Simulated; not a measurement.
Equilibrium volume per atom (Å³/atom) of solids drawn from the class of oxides, at two levels: PBE (PAW), and PBE-D3(BJ) (PAW).

```
solid                                PBE  PBE-D3(BJ)  shift (%)
---------------------------------  -----  ----------  ---------
rutile TiO₂                        10.65       10.46       -1.8
LiTaO₃ (R3c, No. 161)              10.83       10.54       -2.7
A-type hexagonal La₂O₃             16.64       16.26       -2.3
corundum Ga₂O₃ (metastable phase)  10.06        9.89       -1.7
rutile PbO₂                        14.82       14.51       -2.1
stishovite (SiO2)                   8.05        7.90       -1.9
rutile SnO₂                        12.58       12.37       -1.7
α-quartz (SiO2)                    13.38       12.62       -5.7
corundum Cr₂O₃                      9.72        9.55       -1.7
SiO₂ (P4₁2₁2, No. 92)              15.31       13.86       -9.5
```

The shifts run from -9.5 % to -1.7 %, with a median of -2.0 %.

Over all 10 rows PBE-D3(BJ) is the larger in 0.

Database compounds that came out metallic weren't drawn.

The program's runs of these crystals have no spin polarisation, but for corundum Cr2O3.

Density-functional runs with spin start from opposed moments for corundum Cr2O3.

Spin–orbit coupling is left out, also for the solids with elements from indium on (LiTaO3, A-type hexagonal La2O3, rutile PbO2, rutile SnO2); its size isn't shown.

The program's density-functional and Hartree–Fock values are scalar-relativistic unless marked +SOC, with PAW data made under PBE.
